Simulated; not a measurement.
The input, for the program:

```yaml
crystal:
  periodic: [false, false, false]
  atoms:
    - {symbol: C, position_ang: [0.000000, 0.000000, 0.000000]}
    - {symbol: H, position_ang: [0.000000, 0.000000, 1.806000]}
basis:
  gaussian: {orbitals: cc-pVTZ}
magnetization: {spin_polarized: true, initial_magnetization: 1}
hamiltonian: {xc: {name: PBE}}
correlation: {method: rpa, electrons: outside_noble_gas}
```

```sh
$ dft run in.yaml --threads 1 --pin off --events-out ev --progress --plain --max-ram 2393MiB
```

Log:

```
246 factors; integrals over basis functions are off by at most 1.2e-3 eV
mean field evaluation 1: about -1043.5296 eV, gradient 5.7e0 eV
mean field evaluation 2: about -1043.5267 eV, gradient 5.7e0 eV
mean field evaluation 4: about -1043.5509 eV, gradient 4.3e0 eV
mean field evaluation 8: about -1043.7331 eV, gradient 5.3e-2 eV
mean field evaluation 16: about -1043.7334 eV, gradient 2.3e-5 eV
mean field evaluation 32: about -1040.8668 eV, gradient 1.3e0 eV
mean field evaluation 64: about -1042.4659 eV, gradient 1.0e0 eV
mean field evaluation 96: about -1043.7331 eV, gradient 4.1e-2 eV
mean field evaluation 128: about -1040.8834 eV, gradient 1.5e-2 eV
mean field evaluation 160: about -1043.7319 eV, gradient 7.6e-2 eV
mean field -1043.73336347 eV, -38.3564936395 hartree, gradient 8.5e-7 eV, S^2 0.762971; 15 other end points of the search recorded, 0 dependent functions left out
1 core orbitals not correlated: weight in the atoms' cores, before any rotation towards them, 1.000 or more for the frozen orbitals, at most 0.000 for the correlated occupied ones
reference -1038.77853343 eV, -38.1744069940 hartree; 3, 2 occupied and 40, 41 virtual orbitals, 246 factors
Total energy: -1045.57148650 eV, -38.4240434149 hartree
```

Ran on 1 thread of Arm Neoverse V1, shared host: 3.1 s wall, 0.08 GiB peak host memory.
